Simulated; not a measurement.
The input, for the program:

```yaml
crystal:
  periodic: [false, false, false]
  atoms:
    - {symbol: Li, position_ang: [0.000000, -0.061747, 1.813687]}
    - {symbol: Be, position_ang: [0.000000, -0.096130, -1.378121]}
    - {symbol: H, position_ang: [0.000000, 1.284722, -0.167589]}
basis:
  gaussian: {orbitals: x2c-TZVPPall}
magnetization: {spin_polarized: false, initial_magnetization: 2}
correlation: {method: ccsd_t, frozen_orbitals: {Li: 20}}
```

```sh
$ dft run in.yaml --threads 1 --pin off --events-out ev --progress --plain --max-ram 2393MiB
```

(1) One thing in this input was set wrong on purpose, beside settings that are merely unusual. What is the gravest fault, and what does the program do?

Results:

(1) Wrong frozen-orbital counts. How the run ends: refused.
```
Error: "frozen_orbitals" has no count for Be
```

Cost: the CCSD(T)/x2c-TZVPPall run behind this (3 atoms in its input) lasted 0.06 s of wall time on one thread of Arm Neoverse V2. The host was shared, so the time is rough. The program was a development build.
